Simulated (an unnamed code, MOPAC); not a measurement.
Process, species as SMILES: [CH-]=CC -> [CH-]1CC1

Wanted: isomerisation energy (enthalpy at 298 K), in kcal/mol. Set-up: non-relativistic; frozen cores in correlated levels; spin-orbit terms left out; no dispersion term unless named. CBS(X,Y): correlation extrapolated as X^-3; Hartree-Fock from the larger set. The bracket is a focal-point correction in the basis named. Ab initio and DFT rows: single points at B3LYP-D3(BJ) geometries (unnamed code), with unscaled harmonic terms from B3LYP/6-31G* at its own minima. Semi-empirical rows: MOPAC heats of formation at their own minima for 298 K. Anions need diffuse functions, which STO-3G, LANL2DZ, def2-SVP, cc-pVDZ and Pople sets without + lack.

| species | coefficient | E at HF/3-21G (unnamed code), Eh | E at PBE/def2-TZVPD (unnamed code), Eh | H(298 K) - E, kcal/mol | heat of formation at MNDO (MOPAC), kcal/mol |
|---|---|---|---|---|---|
| [CH-]=CC | -1 | -115.72024 | -117.11998 | 43.16 | 56.97 |
| [CH-]1CC1 | +1 | -115.68476 | -117.10141 | 43.18 | 56.93 |

Coupled cluster (unnamed code) is a level with limits of its own, used here on species with T1 under 0.025 (0.045 for open shells) and stable references: RI-MP2/CBS(aug-cc-pVTZ,aug-cc-pVQZ)+[CCSD(T)-MP2]/aug-cc-pVTZ. Value to compare with, RI-MP2/CBS(aug-cc-pVTZ,aug-cc-pVQZ)+[CCSD(T)-MP2]/aug-cc-pVTZ (unnamed code): 14.2 kcal/mol. 1 Eh = 627.5095 kcal/mol.

Question: Work the quantity out at each level, and compare with RI-MP2/CBS(aug-cc-pVTZ,aug-cc-pVQZ)+[CCSD(T)-MP2]/aug-cc-pVTZ (unnamed code).

Answer: 
- HF/3-21G: the sum of coefficient times E is 0.03548 Eh, or 22.26 kcal/mol; the thermal terms add 0.02. Result: 22.3 kcal/mol. Its difference against RI-MP2/CBS(aug-cc-pVTZ,aug-cc-pVQZ)+[CCSD(T)-MP2]/aug-cc-pVTZ (unnamed code) is 8.1 kcal/mol.
- PBE/def2-TZVPD: the sum of coefficient times E is 0.01857 Eh, or 11.65 kcal/mol; the thermal terms add 0.02. Result: 11.7 kcal/mol. Its difference against RI-MP2/CBS(aug-cc-pVTZ,aug-cc-pVQZ)+[CCSD(T)-MP2]/aug-cc-pVTZ (unnamed code) is -2.5 kcal/mol.
- MNDO: the sum of coefficient times heat of formation is -0.04 kcal/mol; it needs no thermal term. Its difference against RI-MP2/CBS(aug-cc-pVTZ,aug-cc-pVQZ)+[CCSD(T)-MP2]/aug-cc-pVTZ (unnamed code) is -14.2 kcal/mol.
